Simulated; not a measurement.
`CC(O)CN` + `C#CN` → `C#CNCN` + `CCO`  (substitution at a C–C bond)

Calculated with an electronic-structure code (gas phase, PBE0-D4/def2-TZVP geometries, no zero-point term in ΔE). CBS: MP2 limit from def2 TZ/QZ plus the TZ coupled-cluster correction, frozen cores. This one scheme is used for every species. DFT in def2-TZVPP. B3LYP here is the variant with VWN-RPA as its local correlation; programs differ in this. One conformer a species, not always the lowest.

Is it downhill or uphill in electronic energy at CCSD(T)/CBS, and by how much? (An estimate is asked.)

The calculation gave: Uphill: ΔE = +39.7 kJ/mol.

What do these levels give: r2SCAN-D4, B3LYP-D4, ωB97X-V, ωB97M-V, B2PLYP, PBE, r2SCAN, PBE0, B3LYP, HF/def2-TZVPP, CCSD(T)/def2-TZVPP, HF/CBS(def2)? (Estimate.)

The program gave: r2SCAN-D4 36.6, B3LYP-D4 31.9, ωB97X-V 36.6, ωB97M-V 39.0, B2PLYP 32.5, PBE 31.8, r2SCAN 36.0, PBE0 34.2, B3LYP 28.2, HF/def2-TZVPP 25.5, CCSD(T)/def2-TZVPP 38.4, HF/CBS(def2) 25.0 kJ/mol.

Largest T1 diagnostic among the species: 0.012.

In def2-TZVPP, CCSD(T) changes the Hartree–Fock value by +12.9 kJ/mol (the triples alone add +0.9 kJ/mol) and MP2 changes it by +14.3 kJ/mol. The D4 term adds +3.7 kJ/mol with B3LYP and +2.0 kJ/mol with PBE0; it sums over pairs of atoms, weighted by their polarisabilities, and B3LYP, whose exchange is more repulsive, gets the larger term.

Wall times of runs on species here (6 to 14 atoms): PBE0-D4/def2-TZVPP single point (4 runs), 0.6 to 2.2 s each; PBE0-D4/def2-TZVP vibrational analysis (3 runs), 15 to 89 s each. They ran on 2 to 4 threads of AMD EPYC 9R45 or Arm Neoverse V2 (where recorded). Some hosts were shared, so the times are rough. The program was a development build.
